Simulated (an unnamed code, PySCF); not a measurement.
## Zinc-blende AlP: bulk modulus B0 by level of theory

No measured value is used here.

```
level (code)          value (GPa)  cell (Å³/atom)
--------------------  -----------  --------------
LDA (unnamed code)                 90.0           20.05
PBE (unnamed code)                 82.6           20.88
PBEsol (unnamed code)                 …           20.46
HSE06 (unnamed code)               90.8           20.52
PBE0 (unnamed code)                91.5           20.49
Hartree–Fock (PySCF)     94.7 ± 3           20.98
MP2 (PySCF)                     …           19.83
```

Q: What belongs in the gaps?

A: 
- PBEsol (unnamed code), value (GPa): 86.9
- MP2 (PySCF), value (GPa): 96.4 ± 3

A ± on a computed value is a rough bar: the spread of its extrapolation, a floor set from checks against published values, or a statistical error. Each level is taken at its own relaxed cell. Cutoffs and k meshes differ between the levels. The unnamed code's density-functional and Hartree–Fock values are scalar-relativistic unless marked +SOC, with PAW data made under PBE.
